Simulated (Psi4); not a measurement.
**CH4MgO (SMILES C[O][MgH]): UBP86-D3(BJ)/aug-cc-pCVDZ (density fitting)**

Aim: the energy change on altering one bond length of CH4MgO at UBP86-D3(BJ)/aug-cc-pCVDZ (density fitting), from 2 runs. 

Program for the calculation: Psi4 1.11.

2 further runs of the same task are left out: 1 that didn't finish, 1 set aside as unsound or not needed.

### 1 The molecule

CH4MgO has 7 atoms, charge 0, and is taken as a singlet. As SMILES, `C[O][MgH]`. Geometry: relaxed at PBE0-D4/def2-TZVP.

Bond lengths: C1–O2 1.376 Å, O2–Mg3 1.763 Å, C1–H4 1.100 Å, C1–H5 1.100 Å, C1–H6 1.100 Å, Mg3–H7 1.690 Å. Angles: C1–O2–Mg3 180.0°, O2–C1–H4 111.8°, O2–C1–H5 111.8°, O2–C1–H6 111.8°, O2–Mg3–H7 180.0°, H4–C1–H5 107.0°, H4–C1–H6 107.0°, H5–C1–H6 107.0°.

### 2 The energy at UBP86-D3(BJ)/aug-cc-pCVDZ (density fitting)

calc.dat

```
memory 1600 MB

molecule {
  0 1
  C     -0.635000     0.951300    -0.089400
  O      0.128300    -0.189100     0.009300
  Mg     1.107300    -1.649800     0.135000
  H     -0.913300     1.167900    -1.131200
  H     -0.101600     1.834300     0.291900
  H     -1.570400     0.867800     0.483200
  H      2.046100    -3.050400     0.255500
  no_reorient
  no_com
}

set {
  basis     aug-cc-pCVDZ
  reference uks
  scf_type  disk_df
}

energy_value, wavefunction = energy("bp86-d3bj", return_wfn=True)
print_variables()
```

Run with:

```sh
psi4 -i calc.dat -o calc.out -n 1
```

calc.out, cut to the lines that bear on the results:

```text
[...]
  Running in c1 symmetry.
[...]
  Nuclear repulsion =   86.250554313949721
[...]
  Multiplicity = 1
[...]
  Nalpha       = 15
  Nbeta        = 15
[...]
    Number of basis functions: 126
[...]
   @DF-UKS iter   1:  -315.34082170171172   -2.09236e-01   8.43640e-03 ADIIS/DIIS
[...]
   @DF-UKS iter   9:  -315.85725476557144   -6.76680e-07   9.80711e-07 DIIS
[...]
   @S^2 Observed:               -2.131628207E-14
[...]
    Orbital Energies [Eh]
    ---------------------
    Alpha Occupied:
       1A    -46.243251     2A    -18.737023     3A     -9.926409
       4A     -2.929839     5A     -1.723062     6A     -1.723062
       7A     -1.715678     8A     -0.874778     9A     -0.580330
      10A     -0.389835    11A     -0.373047    12A     -0.373025
      13A     -0.254054    14A     -0.210561    15A     -0.210556
    Alpha Virtual:
      16A     -0.050870    17A     -0.028687    18A     -0.028686
      19A     -0.000924    20A      0.007776    21A      0.022062
      22A      0.022065    23A      0.036628    24A      0.036630
      25A      0.038835    26A      0.063827    27A      0.067465
[...]
  @DF-UKS Final Energy:  -315.85725476557144
   => Energetics <=
    Nuclear Repulsion Energy =             86.2505543139497206
    One-Electron Energy =                -608.7685085128242690
    Two-Electron Energy =                 238.7324650272241797
    DFT Exchange-Correlation Energy =     -32.0667540654186993
    Empirical Dispersion Energy =          -0.0050115285023258
    VV10 Nonlocal Energy =                  0.0000000000000000
    Total Energy =                       -315.8572547655714402
[...]
 Multipole Moments:
 ------------------------------------------------------------------------------------
     Multipole            Electronic (a.u.)      Nuclear  (a.u.)        Total (a.u.)
 ------------------------------------------------------------------------------------
 L = 1.  Multiply by 2.5417464519 to convert [e a0] to [Debye]
 Dipole X            :        -18.8450025           18.8307429           -0.0142596
 Dipole Y            :         27.9573381          -27.9358213            0.0215167
 Dipole Z            :         -2.0001298            1.9981964           -0.0019334
 Magnitude           :                                                    0.0258852
[...]
```

It took 14 s on 1 thread of AMD EPYC 7B13 (Zen 3), shared host; peak memory 0.82 GiB.

### 3 The distorted shape at the same level

job.json

```json
{
 "schema_name": "qcschema_input",
 "schema_version": 1,
 "molecule": {
  "schema_name": "qcschema_molecule",
  "schema_version": 2,
  "symbols": ["C", "O", "Mg", "H", "H", "H", "H"],
  "geometry": [-1.94000607, 2.90184454, -0.26395883, -0.49757812, 0.74680087, -0.07744287, 2.09249374, -3.11767016, 0.25511303, -2.46591685, 3.31115922, -2.23267551, -0.93202615, 4.57047271, 0.45659374, -3.70765588, 2.74405241, 0.81809834, 3.86656862, -5.76442057, 0.48282502],
  "molecular_charge": 0,
  "molecular_multiplicity": 1,
  "fix_symmetry": "c1",
  "fix_com": true,
  "fix_orientation": true
 },
 "driver": "energy",
 "model": {
  "method": "bp86-d3bj",
  "basis": "aug-cc-pCVDZ"
 },
 "keywords": {
  "reference": "uks",
  "scf_type": "disk_df",
  "guess_mix": true
 }
}
```

Run with:

```sh
psi4 --qcschema job.json -n 1 --memory 1600MB
```

stdout, cut to the lines that bear on the results:

```text
[...]
  Running in c1 symmetry.
[...]
  Nuclear repulsion =   74.659619430147657
[...]
  Multiplicity = 1
[...]
  Nalpha       = 15
  Nbeta        = 15
[...]
    Number of basis functions: 126
[...]
   @DF-UKS iter   1:  -315.25467474404729   -2.39885e-01   8.27261e-03 DIIS/ADIIS
[...]
   @DF-UKS iter  13:  -315.79014414587670   -3.04184e-07   5.92450e-07 DIIS
[...]
   @S^2 Observed:                1.255884285E-11
[...]
    Orbital Energies [Eh]
    ---------------------
    Alpha Occupied:
       1A    -46.333457     2A    -18.702383     3A     -9.899205
       4A     -3.009939     5A     -1.802769     6A     -1.802769
       7A     -1.795225     8A     -0.825147     9A     -0.541577
      10A     -0.340521    11A     -0.340499    12A     -0.332040
      13A     -0.293835    14A     -0.158507    15A     -0.158505
    Alpha Virtual:
      16A     -0.108167    17A     -0.061042    18A     -0.061041
      19A     -0.004253    20A      0.006197    21A      0.015262
      22A      0.015266    23A      0.033395    24A      0.040813
      25A      0.040818    26A      0.057315    27A      0.060642
[...]
  @DF-UKS Final Energy:  -315.79014414587670
   => Energetics <=
    Nuclear Repulsion Energy =             74.6596194301476572
    One-Electron Energy =                -585.3842551150928557
    Two-Electron Energy =                 226.8941444934849585
    DFT Exchange-Correlation Energy =     -31.9550555516090071
    Empirical Dispersion Energy =          -0.0045974028074308
    VV10 Nonlocal Energy =                  0.0000000000000000
    Total Energy =                       -315.7901441458766953
[...]
 Multipole Moments:
 ------------------------------------------------------------------------------------
     Multipole            Electronic (a.u.)      Nuclear  (a.u.)        Total (a.u.)
 ------------------------------------------------------------------------------------
 L = 1.  Multiply by 2.5417464519 to convert [e a0] to [Debye]
 Dipole X            :         -5.4620673            6.2502332            0.7881659
 Dipole Y            :          7.9888771           -9.1653039           -1.1764269
 Dipole Z            :         -0.2814802            0.3829020            0.1014218
 Magnitude           :                                                    1.4196732
[...]
```

The result, in JSON:

```text
{
 "driver": "energy",
 "model": {
  "method": "bp86-d3bj",
  "basis": "aug-cc-pCVDZ"
 },
 "success": true,
 "return_result": -315.7901441458767,
 "properties": {
  "calcinfo_nbasis": 126,
  "calcinfo_nmo": 126,
  "calcinfo_nalpha": 15,
  "calcinfo_nbeta": 15,
  "calcinfo_natom": 7,
  "nuclear_repulsion_energy": 74.65961943014766,
  "return_energy": -315.7901441458767,
  "scf_one_electron_energy": -585.3842551150929,
  "scf_two_electron_energy": 226.89414449348496,
  "scf_xc_energy": -31.955055551609007,
  "scf_dispersion_correction_energy": -0.004597402807430805,
  "scf_dipole_moment": [0.7881659450813725, -1.1764268522702945, 0.10142182114670806],
  "scf_total_energy": -315.7901441458767,
  "scf_iterations": 13
 }
}
```

Wall time 16 s (1 thread of AMD EPYC 7B13 (Zen 3), shared host); peak memory 0.81 GiB.

### 4 What came out

Level: UBP86-D3(BJ)/aug-cc-pCVDZ (density fitting).

| quantity | value |
| --- | --- |
| first shape: total energy | -315.85725 Eh |
| first shape: dipole moment | 0.07 D |
| first shape: HOMO energy | -5.73 eV |
| first shape: LUMO energy | -1.38 eV |
| first shape: HOMO–LUMO gap | 4.35 eV |
| first shape: dispersion energy | -13.16 kJ/mol |
| distorted shape: total energy | -315.79014 Eh |
| distorted shape: dipole moment | 3.61 D |
| distorted shape: HOMO energy | -4.31 eV |
| distorted shape: LUMO energy | -2.94 eV |
| distorted shape: HOMO–LUMO gap | 1.37 eV |
| distorted shape: dispersion energy | -12.07 kJ/mol |
| energy change with the O2–Mg3 bond stretched from 1.763 to 2.468 Å | 1.826 eV |

With the O2–Mg3 bond stretched from 1.763 to 2.468 Å the energy rises by 1.83 eV (42 kcal/mol). The first shape isn't relaxed at this level, so the change isn't measured from a minimum.
